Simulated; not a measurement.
`N#CC(F)F`. The species carries charge 0 and has multiplicity 1.

```tsv
atom	x (Å)	y (Å)	z (Å)
N1	2.145	0.166	0.138
C2	1.003	0.083	0.065
C3	-0.459	-0.088	-0.034
F4	-0.921	0.580	-1.105
F5	-1.047	0.406	1.070
H6	-0.719	-1.147	-0.133
```

(1) List the harmonic frequencies (cm⁻¹, unscaled) at PBE0-D4/def2-TZVP. (An estimate is asked.)

(2) Is this a minimum?

(3) Give the ideal-gas thermochemistry at 298.15 K and 1 bar (rigid rotor, harmonic oscillator; point group Cs, symmetry number 1).

(4) And at 400, 500, 600, 800 and 1000 K?

(5) Rotational constants (cm⁻¹)?

Answers

(1) Computed: 196, 261, 480, 584, 654, 952, 1149, 1161, 1369, 1396, 2403, 3094.

(2) Yes, all 12 modes are real.

(3) Zero-point energy 81.9 kJ/mol; H(298) − E = 96.3 kJ/mol; entropy 292.6 J/(mol·K), of which translation 163.0, rotation 106.0, vibration 23.5; G(298) − E = 9.0 kJ/mol.

(4) 
| T (K) | H − E (kJ/mol) | S (J/mol/K) | G − E (kJ/mol) |
| --- | --- | --- | --- |
| 400 | 103.6 | 313.8 | -21.9 |
| 500 | 111.9 | 332.1 | -54.2 |
| 600 | 120.9 | 348.5 | -88.2 |
| 800 | 140.7 | 377.0 | -160.9 |
| 1000 | 162.3 | 401.0 | -238.7 |

(5) 0.3345, 0.1374, 0.1034.

Wall-clock times of runs on this molecule (6 atoms): PBE0-D4/def2-TZVP relaxation, 8 s; PBE0-D4/def2-TZVP vibrational analysis, 26 s. They ran on 4 threads of Intel Xeon Platinum 8488C. The hosts were shared with other jobs. The program was a development build.
